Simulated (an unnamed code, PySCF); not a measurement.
System: C5H9O, charge 0, multiplicity 2. It need not be the lowest isomer of its formula. 
Coordinates optimised at B3LYP-D3(BJ)/def2-TZVP (unnamed code):
SMILES: CC[CH]C(C)=O
```xyz
15

C      2.4421     0.5218    -0.5962
C      1.4996    -0.0706     0.4667
C      0.1409     0.5134     0.4021
C     -1.0253    -0.2522     0.0479
O     -0.9462    -1.4543    -0.2138
C     -2.3562     0.4719     0.0014
H      2.5273     1.6053    -0.4928
H      2.0748     0.3049    -1.6000
H      3.4405     0.0930    -0.4987
H      1.4265    -1.1511     0.3450
H      1.9272     0.1264     1.4575
H      0.0211     1.5748     0.5977
H     -2.3322     1.2693    -0.7455
H     -2.5768     0.9377     0.9648
H     -3.1458    -0.2322    -0.2498
```
Charge 0, spin multiplicity 2.
Markedly spin-contaminated UHF reference, which strains HF, MP2 and, less, CCSD(T): CC[CH]C(C)=O.

Property: enthalpy of formation at 298 K (from the atomisation energy, B3LYP-D3(BJ)/def2-TZVP harmonic zero-point and thermal terms from PySCF, and the atoms' enthalpies of formation in the G2/97 table; no spin-orbit terms, and no core term in the frozen-core levels), in kcal/mol. Valence correlation only, unless marked. Open shells are spin-unrestricted. Spin-orbit coupling is left out. Non-relativistic. The coupled-cluster limit lacks core correlation, which all-electron functionals hold. CBS marks a two-point X^-3 extrapolation of the correlation energy; Hartree-Fock from the larger set. [CCSD(T)-MP2]/basis is that difference in the basis named.

| level | program | enthalpy of formation at 298 K (kcal/mol) |
|---|---|---|
| PBE/def2-TZVPD | unnamed code | -55.4 |
| BLYP/def2-TZVPD | unnamed code | -8.7 |
| revPBE-D3(BJ)/def2-TZVPD | unnamed code + dftd3 | -22.7 |
| PBE0/def2-SVP | unnamed code | -47.0 |
| BHLYP-D4/def2-TZVPD | unnamed code + dftd4 | 17.5 |
| r2SCANh/def2-TZVPD | unnamed code | -20.7 |
| r2SCAN0-D4/def2-TZVPD | unnamed code + dftd4 | -10.7 |

Task: Estimate the value at RI-MP2/CBS(cc-pVTZ,cc-pVQZ)+[CCSD(T)-MP2]/cc-pVTZ as computed with the unnamed code.

Result: -19.3 kcal/mol, so r2SCAN0-D4/def2-TZVPD differs from it by 8.6 kcal/mol.
